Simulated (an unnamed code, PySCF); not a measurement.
System: C₃H₇O (charge 0, doublet). SMILES: C[C](C)O
Geometry: optimised at B3LYP-D3(BJ)/def2-TZVP (unnamed code).

Unscaled harmonic wavenumbers (cm⁻¹) in rising order, each level at the stationary point that it reaches from this structure (no distance between atoms moves by over 0.3 Å); the order of modes can differ between levels, and a negative number is imaginary. B3LYP-D3(BJ)/def2-TZVP (PySCF, at the structure above): 171, 188, 331, 364, 380, 434, 796, 957, 981, 1010, 1092, 1138, 1299, 1376, 1411, 1422, 1465, 1477, 1484, 1492, 2918, 2932, 3026, 3060, 3097, 3108, 3795.

HF/3-21G (unnamed code): 169, 191, 324, 350, 383, 430, 801, 1046, 1078, 1083, 1189, 1227, 1375, 1468, 1564, 1579, 1643, 1652, 1658, 1668, 3153, 3161, 3212, 3240, 3268, 3280, 3882. Zero-point energy 63.0 against 58.9 kcal/mol; where all levels lie over 400 cm⁻¹, the wavenumbers are on average 1.076 times those of B3LYP-D3(BJ)/def2-TZVP.

B3LYP/6-31G* (unnamed code): 167, 188, 316, 362, 372, 430, 797, 968, 989, 1020, 1105, 1152, 1323, 1398, 1439, 1449, 1495, 1507, 1516, 1527, 2942, 2958, 3035, 3075, 3112, 3123, 3742. Zero-point energy 59.3 against 58.9 kcal/mol; where all levels lie over 400 cm⁻¹, the wavenumbers are on average 1.010 times those of B3LYP-D3(BJ)/def2-TZVP.
